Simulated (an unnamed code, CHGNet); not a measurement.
HgI₂ (P4₂/nmc, No. 137): properties by level of theory

```tsv
level (code)	lattice constant a (Å)	c axis length (Å)
CHGNet-r²SCAN (CHGNet)	(withheld)	13.772
PBE (unnamed code)	(withheld)	13.930
PBEsol (unnamed code)	4.399	(withheld)
PBE-D3(BJ) (unnamed code)	(withheld)	12.364
r²SCAN-D4 (unnamed code)	4.430	(withheld)
r²SCAN+rVV10 (unnamed code)	4.399	12.469
```

**Question.** Some entries are withheld; supply them.

**Answer.** 
- CHGNet-r²SCAN (CHGNet), lattice constant a (Å): 4.330
- PBE (unnamed code), lattice constant a (Å): 4.513
- PBEsol (unnamed code), c axis length (Å): 12.397
- PBE-D3(BJ) (unnamed code), lattice constant a (Å): 4.412
- r²SCAN-D4 (unnamed code), c axis length (Å): 12.630

Caveats: the relaxation could not lower the start's symmetry, so the cell can be a saddle point above a distorted one (CHGNet-r²SCAN, PBE, PBEsol, PBE-D3(BJ), r²SCAN-D4, r²SCAN+rVV10). The unnamed code's density-functional and Hartree–Fock values are scalar-relativistic unless marked +SOC, with PAW data made under PBE.
